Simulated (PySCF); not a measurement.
Predicted microwave data (PBE0-D3(BJ)/def2-SVP geometry optimisation, gas phase in PySCF) for one isomer of C6H10:

| Property | Result |
| --- | --- |
| Rotational constants | A = 10892, B = 1542, C = 1470 MHz |
| Dipole components | \|μa\| = 0.48 D, \|μb\| = 0.24 D, \|μc\| = 0.05 D |
| Inertial defect | -30.31 u·Å² |
| κ | -0.98 |

**Question.** Which structure is it? (One computed conformer of each.)
A. `C1C[C@H]2C[C@@H]1C2`
B. `[CH:1]#[C:2][CH2:3][CH2:4][CH2:5][CH3:6]` with C2–C3–C4–C5 180°, C3–C4–C5–C6 180° (1-hexyne)
C. `[CH2:1]=[CH:2][CH2:3]/[CH:4]=[CH:5]\[CH3:6]` with C1–C2–C3–C4 -115°, C2–C3–C4–C5 -117°
D. `[CH3:1]/[CH:2]=[CH:3]\[CH:4]=[CH:5]/[CH3:6]` with C2–C3–C4–C5 180°
E. spirohexane, `C1CC2(C1)CC2`
F. `[CH3:1][CH2:2][C@@H:3]1[C@H:4]2[CH2:5][C@@H:6]12` with C1–C2–C3–C4 154°

**Answer.** C. It is C=CC/C=C\C, a near-prolate asymmetric top, point group C1. The candidates at the same level (rigid rotor, commonest isotopes):

```csv
SMILES,A (MHz),B (MHz),C (MHz),μa (D),μb (D),μc (D),Δ (u·Å²),point group,rotor
C=CC/C=C\C,10892,1542,1470,0.48,0.24,0.05,-30.31,C1,near-prolate asymmetric top
C1CC2(C1)CC2,7229,2983,2704,0.14,0.00,0.01,-52.45,Cs,asymmetric top
C#CCCCC,14961,1321,1251,0.85,0.24,0.00,-12.55,Cs,near-prolate asymmetric top
C1C[C@H]2C[C@@H]1C2,5328,4470,4010,0.05,0.00,0.00,-81.85,C2v,asymmetric top
CC[C@@H]1[C@H]2C[C@@H]12,11017,2115,1990,0.21,0.20,0.69,-30.92,C1,near-prolate asymmetric top
C/C=C\C=C/C,11692,1561,1401,0.00,0.00,0.00,-6.27,C2h,near-prolate asymmetric top
```

`C/C=C\C=C/C` has A 7 % too high; `C1CC2(C1)CC2` has B 93 % too high; `C1C[C@H]2C[C@@H]1C2` has B 190 % too high; `CC[C@@H]1[C@H]2C[C@@H]12` has B 37 % too high; `C#CCCCC` has A 37 % too high. No structure here is proved a minimum.

Cost: 6 timed runs behind this (PBE0-D3(BJ)/def2-SVP geometry optimisation; inputs of 16 atoms) took 24 s to 2 min of wall time each (median 48 s), on one thread of Arm Neoverse V1 (where recorded). Some hosts were shared with other jobs, which can slow a run.
